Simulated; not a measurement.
**Nudged elastic band run: C2H6FNO2**

The input (input.yaml):

```yaml
crystal:
  periodic: [false, false, false]
  atoms:
    - { symbol: "N", position_ang: [-1.389191, 0.14131, 0.53838] }
    - { symbol: C, position_ang: [0.025616, -0.135513, 0.594321] }
    - { symbol: O, position_ang: [0.696812, 1.007694, 1.007036] }
    - { symbol: F, position_ang: [0.197878, -1.170134, 1.516782] }
    - { symbol: C, position_ang: [0.677998, -0.572922, -0.725539] }
    - { symbol: O, position_ang: [0.464694, 0.410623, -1.718684] }
    - { symbol: H, position_ang: [-1.575912, 0.612818, -0.35917] }
    - { symbol: H, position_ang: [-1.913753, -0.742384, 0.531378] }
    - { symbol: H, position_ang: [0.070949, 1.459822, 1.611069] }
    - { symbol: H, position_ang: [0.203918, -1.513724, -1.070261] }
    - { symbol: H, position_ang: [1.758102, -0.78073, -0.537249] }
    - { symbol: H, position_ang: [0.859789, 1.228039, -1.354062] }
basis:
  gaussian: { orbitals: def2-SVP }
hamiltonian:
  xc: pbe
neb:
  order_check: false
  images: 7
  f_tol: 0.05
  max_iterations: 58
  final_atoms:
    - { symbol: "N", position_ang: [-1.34148429, -0.30175992, 0.8393151] }
    - { symbol: C, position_ang: [-0.04889398, 0.1668188, 0.41509226] }
    - { symbol: O, position_ang: [0.02297186, 1.53227415, 0.54439562] }
    - { symbol: F, position_ang: [0.88020308, -0.45497898, 1.29750916] }
    - { symbol: C, position_ang: [0.41540568, -0.2468541, -0.9897922] }
    - { symbol: O, position_ang: [1.75354498, 0.0841621, -1.25001566] }
    - { symbol: H, position_ang: [-2.06789982, 0.03774638, 0.19739652] }
    - { symbol: H, position_ang: [-1.37863878, -1.32784935, 0.85511237] }
    - { symbol: H, position_ang: [-0.40099432, 1.72978164, 1.40530377] }
    - { symbol: H, position_ang: [-0.21791899, 0.27436906, -1.7385926] }
    - { symbol: H, position_ang: [0.20980943, -1.3451037, -1.08226494] }
    - { symbol: H, position_ang: [2.25079515, -0.20370709, -0.45945839] }
  initial_path:
    images:
      - { positions_ang: [[-1.389191, 0.14131, 0.53838], [0.025616, -0.135513, 0.594321], [0.696812, 1.007694, 1.007036], [0.197878, -1.170134, 1.516782], [0.677998, -0.572922, -0.725539], [0.464694, 0.410623, -1.718684], [-1.575912, 0.612818, -0.35917], [-1.913753, -0.742384, 0.531378], [0.070949, 1.459822, 1.611069], [0.203918, -1.513724, -1.070261], [1.758102, -0.78073, -0.537249], [0.859789, 1.228039, -1.354062]] }
      - { positions_ang: [[-1.39002938, 0.06575035, 0.58052313], [0.01035248, -0.10445683, 0.57656821], [0.5848835, 1.09072201, 0.92465809], [0.30834079, -1.03817442, 1.51436893], [0.6275922, -0.55843047, -0.75903552], [0.62082831, 0.44987143, -1.68526331], [-1.64523189, 0.51399335, -0.31024962], [-1.84318692, -0.83249314, 0.5751265], [0.02591075, 1.48358319, 1.60600664], [0.06620194, -1.36886823, -1.15543822], [1.62282425, -0.9084877, -0.5744688], [1.08841398, 1.15188946, -1.25879503]] }
      - { positions_ang: [[-1.39086777, -0.00980929, 0.62266627], [-0.00491103, -0.07340065, 0.55881541], [0.47295501, 1.17375002, 0.84228018], [0.41880358, -0.90621485, 1.51195586], [0.57718641, -0.54393893, -0.79253205], [0.77696261, 0.48911985, -1.65184263], [-1.71455178, 0.4151687, -0.26132925], [-1.77262084, -0.92260228, 0.618875], [-0.01912751, 1.50734437, 1.60094428], [-0.07151412, -1.22401245, -1.24061543], [1.4875465, -1.03624541, -0.61168859], [1.31703895, 1.07573992, -1.16352807]] }
      - { positions_ang: [[-1.39170615, -0.08536894, 0.6648094], [-0.02017455, -0.04234448, 0.54106262], [0.36102651, 1.25677803, 0.75990227], [0.52926636, -0.77425527, 1.5095428], [0.52678061, -0.5294474, -0.82602857], [0.93309692, 0.52836828, -1.61842194], [-1.78387167, 0.31634405, -0.21240887], [-1.70205476, -1.01271142, 0.6626235], [-0.06416576, 1.53110556, 1.59588192], [-0.20923019, -1.07915668, -1.32579265], [1.35226876, -1.16400311, -0.64890839], [1.54566393, 0.99959038, -1.0682611]] }
      - { positions_ang: [[-1.39254454, -0.16092859, 0.70695254], [-0.03543806, -0.0112883, 0.52330983], [0.24909801, 1.33980604, 0.67752436], [0.63972915, -0.6422957, 1.50712973], [0.47637481, -0.51495586, -0.8595251], [1.08923122, 0.5676167, -1.58500125], [-1.85319156, 0.2175194, -0.16348849], [-1.63148868, -1.10282056, 0.70637201], [-0.10920401, 1.55486675, 1.59081956], [-0.34694625, -0.9343009, -1.41096986], [1.21699101, -1.29176081, -0.68612819], [1.7742889, 0.92344084, -0.97299413]] }
      - { positions_ang: [[-1.37977948, -0.19613642, 0.74004318], [-0.03880204, 0.03323847, 0.49625543], [0.19256648, 1.38792307, 0.64424218], [0.69984763, -0.59546652, 1.45472459], [0.46113253, -0.44793042, -0.89209187], [1.25530966, 0.44675305, -1.50125485], [-1.90686862, 0.17257614, -0.07326724], [-1.56827621, -1.15907776, 0.7435571], [-0.18215159, 1.59859547, 1.54444061], [-0.31468944, -0.63213341, -1.49287555], [0.96519561, -1.30509654, -0.78516237], [1.89341546, 0.64165386, -0.8446102]] }
      - { positions_ang: [[-1.36701441, -0.23134426, 0.77313382], [-0.04216602, 0.07776525, 0.46920104], [0.13603494, 1.4360401, 0.61095999], [0.75996611, -0.54863734, 1.40231945], [0.44589025, -0.38090498, -0.92465865], [1.4213881, 0.3258894, -1.41750845], [-1.96054569, 0.12763289, 0.01695401], [-1.50506373, -1.21533495, 0.78074219], [-0.25509917, 1.6423242, 1.49806167], [-0.28243262, -0.32996592, -1.57478123], [0.71340022, -1.31843226, -0.88419656], [2.01254203, 0.35986688, -0.71622626]] }
      - { positions_ang: [[-1.35424935, -0.26655209, 0.80622446], [-0.04553, 0.12229203, 0.44214665], [0.0795034, 1.48415712, 0.5776778], [0.82008459, -0.50180816, 1.3499143], [0.43064797, -0.31387954, -0.95722542], [1.58746654, 0.20502575, -1.33376206], [-2.01422275, 0.08268964, 0.10717527], [-1.44185126, -1.27159215, 0.81792728], [-0.32804674, 1.68605292, 1.45168272], [-0.25017581, -0.02779843, -1.65668692], [0.46160483, -1.33176798, -0.98323075], [2.13166859, 0.0780799, -0.58784233]] }
      - { positions_ang: [[-1.34148429, -0.30175992, 0.8393151], [-0.04889398, 0.1668188, 0.41509226], [0.02297186, 1.53227415, 0.54439562], [0.88020308, -0.45497898, 1.29750916], [0.41540568, -0.2468541, -0.9897922], [1.75354498, 0.0841621, -1.25001566], [-2.06789982, 0.03774638, 0.19739652], [-1.37863878, -1.32784935, 0.85511237], [-0.40099432, 1.72978164, 1.40530377], [-0.21791899, 0.27436906, -1.7385926], [0.20980943, -1.3451037, -1.08226494], [2.25079515, -0.20370709, -0.45945839]] }
```

Run as:

```bash
$ dft run input.yaml --threads 2 --pin off --max-ram 3072MiB --backend cpu --events-out ev --progress --plain --runs-dir out
```

Output, in part (warnings, iteration lines, the closing report on the highest movable image, with atoms numbered from 0):

```
NEB end point (image 0): max|allowed force component| = 9.685e-3 eV/Å (the criterion of neb.relax_end_points is 1.000e-2)
NEB end point (image 8): max|allowed force component| = 7.911e-3 eV/Å (the criterion of neb.relax_end_points is 1.000e-2)
NEB iter   1: max|band force component| = 6.588e0 eV/Å  barrier→ = 1.6409 eV  barrier← = 1.4962 eV  Δτ_max = 0.1599 Å  (260 SCF iters)
NEB iter   2: max|band force component| = 1.567e0 eV/Å  barrier→ = 0.4176 eV  barrier← = 0.2729 eV  Δτ_max = 0.0592 Å  (203 SCF iters)
NEB iter   3: max|band force component| = 4.578e-1 eV/Å  barrier→ = 0.3404 eV  barrier← = 0.1957 eV  CI = image 4  Δτ_max = 0.0545 Å  (206 SCF iters)
NEB iter   4: max|band force component| = 1.157e-1 eV/Å  barrier→ = 0.3296 eV  barrier← = 0.1849 eV  CI = image 4  Δτ_max = 0.0639 Å  (207 SCF iters)
NEB iter   5: max|band force component| = 7.841e-2 eV/Å  barrier→ = 0.3258 eV  barrier← = 0.1811 eV  CI = image 4  Δτ_max = 0.1925 Å  (210 SCF iters)
NEB iter   6: max|band force component| = 2.973e-1 eV/Å  barrier→ = 0.3209 eV  barrier← = 0.1761 eV  CI = image 4  Δτ_max = 0.0999 Å  (210 SCF iters)
NEB iter   7: max|band force component| = 1.332e-1 eV/Å  barrier→ = 0.3179 eV  barrier← = 0.1732 eV  CI = image 4  Δτ_max = 0.1928 Å  (205 SCF iters)
NEB iter   8: max|band force component| = 3.981e-1 eV/Å  barrier→ = 0.3155 eV  barrier← = 0.1708 eV  CI = image 4  Δτ_max = 0.0990 Å  (216 SCF iters)
NEB iter   9: max|band force component| = 7.261e-1 eV/Å  barrier→ = 0.3144 eV  barrier← = 0.1697 eV  CI = image 4  Δτ_max = 0.0503 Å  (206 SCF iters)
NEB iter  10: max|band force component| = 2.000e-1 eV/Å  barrier→ = 0.3127 eV  barrier← = 0.1679 eV  CI = image 4  Δτ_max = 0.0993 Å  (210 SCF iters)
NEB iter  11: max|band force component| = 1.684e-1 eV/Å  barrier→ = 0.3122 eV  barrier← = 0.1675 eV  CI = image 4  Δτ_max = 0.0769 Å  (207 SCF iters)
NEB iter  12: max|band force component| = 1.013e-1 eV/Å  barrier→ = 0.3121 eV  barrier← = 0.1674 eV  CI = image 4  Δτ_max = 0.0521 Å  (212 SCF iters)
NEB iter  13: max|band force component| = 3.956e-2 eV/Å  barrier→ = 0.3121 eV  barrier← = 0.1673 eV  CI = image 4  Δτ_max = 0.0000 Å  (390 SCF iters)
Total energy: -10453.31072584 eV, -384.1520836660 hartree
Atom 0 at    -1.405440    -0.109852     0.716231 Å, force    -0.004383    -0.000082    -0.002850 eV/Å
Atom 1 at     0.022513    -0.043623     0.509057 Å, force     0.000598     0.003056     0.000341 eV/Å
Atom 2 at     0.446758     1.262661     0.700465 Å, force     0.006971     0.002967    -0.002784 eV/Å
Atom 3 at     0.564453    -0.868670     1.500056 Å, force     0.000965    -0.001333    -0.002547 eV/Å
Atom 4 at     0.586959    -0.514205    -0.873129 Å, force    -0.000850    -0.002467     0.002223 eV/Å
Atom 5 at     1.329812     0.460672    -1.555870 Å, force    -0.000881     0.000041     0.000770 eV/Å
Atom 6 at    -1.904963     0.240249    -0.110263 Å, force    -0.001137    -0.001304     0.000226 eV/Å
Atom 7 at    -1.696221    -1.082606     0.870654 Å, force     0.001044    -0.000596     0.001281 eV/Å
Atom 8 at    -0.131613     1.627384     1.401678 Å, force    -0.002984    -0.001189     0.001846 eV/Å
Atom 9 at    -0.279287    -0.847939    -1.494596 Å, force     0.000192     0.000693     0.000715 eV/Å
Atom 10 at     1.202132    -1.420737    -0.664871 Å, force    -0.000262    -0.001364     0.000102 eV/Å
Atom 11 at     1.341795     1.241564    -0.965411 Å, force     0.000726     0.001579     0.000678 eV/Å
Dipole moment:    -0.563937     0.051550     0.096773 e Å
```

It converged. The profile has 2 maxima (images 4, 7) with wells between them (image 6): this band takes more than one step, which may be the mechanism or a detour left from its start path. A structure lower than the last end lies on the path between it and the top, so the climb from that side starts below the end, which may itself be a saddle point or a shallow side well. A vibrational analysis at the climbing image gives one clearly imaginary mode, 179i cm⁻¹: a first-order saddle point.

Final band (atoms are numbered from 1 in the order of the input):

```
image  path coordinate (Å)  energy (kJ/mol)  dihedral N1–C2–C5–H11 (°)
    0                 0.00              0.0                       -178
    1                 0.52              3.7                       -164
    2                 1.05             12.9                       -148
    3                 1.57             23.9                       -131
    4                 2.09             30.1                       -114
    5                 2.90             19.7                        -89
    6                 3.71             12.2                        -66
    7                 4.52             19.9                        -64
    8                 5.33             14.0                        -47
```

Run time: 3.5 min on 2 threads of AMD EPYC 7R43 64-Core Processor (Zen 3), on a shared host, peak memory 0.16 GiB.
